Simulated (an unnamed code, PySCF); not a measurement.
System: C₂H₃F₃O, net charge 0, singlet state. 
Geometry from a B3LYP-D3(BJ)/def2-TZVP (unnamed code) optimisation:
```
O
C 1 1.3377
F 2 1.3305 1 108.57
F 2 1.3526 3 108.18 1 -122.69
F 2 1.3526 3 108.18 1 122.69
C 1 1.4389 2 116.10 3 180.00
H 6 1.0854 1 105.27 2 -180.00
H 6 1.0896 7 110.04 1 -119.03
H 6 1.0896 7 110.04 8 -121.93
```
Charge 0, spin multiplicity 1.


Wanted: enthalpy of formation at 298 K (from the atomisation energy, B3LYP-D3(BJ)/def2-TZVP harmonic zero-point and thermal terms from PySCF, and the atoms' enthalpies of formation in the G2/97 table; no spin-orbit terms, and no core term in the frozen-core levels), in kcal/mol. Valence correlation only, unless marked. Open shells are spin-unrestricted. Spin-orbit coupling is left out. No relativistic terms. The coupled-cluster limit lacks core correlation, which all-electron functionals hold. CBS(X,Y): correlation extrapolated as X^-3; Hartree-Fock from the larger set. The bracket is a focal-point correction in the basis named.

| level | program | enthalpy of formation at 298 K (kcal/mol) |
|---|---|---|
| BHLYP-D3(BJ)/def2-TZVPD | unnamed code + dftd3 | -165.7 |
| r2SCAN0-D4/def2-TZVPD | unnamed code + dftd4 | -193.0 |
| CAM-B3LYP/def2-TZVPD | unnamed code | -215.4 |
| LC-wPBE/def2-TZVPD | unnamed code | -217.9 |

### Question
Predict the RI-MP2/CBS(cc-pVTZ,cc-pVQZ)+[CCSD(T)-MP2]/cc-pVTZ result (unnamed code).

### Answer
-213.9 kcal/mol
